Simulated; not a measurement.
Two isomers of C4H11N: A = `CCN(C)C`, B = `CCC(C)N`.

Calculated with an electronic-structure code (gas phase, PBE0-D4/def2-TZVP geometries, no zero-point term in ΔE). CCSD(T)/CBS adds triple-zeta CCSD(T) − MP2 to the extrapolated MP2 energy (def2 sets, frozen cores). Functionals use def2-TZVPP. One conformer a species, not always the lowest.

**Question.** Which is lower in electronic energy at CCSD(T)/CBS, and by how much? (Estimate.)

**Answer.** The calculation gave: B, by 57.6 kJ/mol.

**Question.** Give E(B) − E(A) in kJ/mol with BLYP-D4, CCSD(T)/def2-SVP, B2PLYP, r2SCAN-D4, HF/def2-TZVPP, ωB97M-V, LDA (SPW92). (Best estimate.)

**Answer.** Computed: BLYP-D4 -47.5, CCSD(T)/def2-SVP -49.4, B2PLYP -52.7, r2SCAN-D4 -54.5, HF/def2-TZVPP -53.0, ωB97M-V -55.9, LDA (SPW92) -48.9. None reverses the order clearly.

**Question.** Does the order hold for the free energy at 298.15 K (harmonic terms from PBE0-D4)? (Best estimate.)

**Answer.** Computed: Yes: G(B) − G(A) = -56.4 kJ/mol, for one conformer each.

Largest T1 diagnostic: 0.009.

At CCSD(T), def2-SVP lies +8.2 kJ/mol from the extrapolated value and def2-TZVPP +2.4 kJ/mol. From BLYP to BHLYP (50 % exact exchange), in def2-TZVPP and without D4, E(B) − E(A) moves by −4.0 kJ/mol.

Wall-clock times of runs on species here: CCSD(T)/def2-TZVPP single point (2 runs), 7.5 s to 11 min each. They ran on 2 to 4 threads of Intel Xeon Platinum 8375C (where recorded), plus one NVIDIA H100 GPU for one of the runs. Some shared hosts and GPUs; development build.
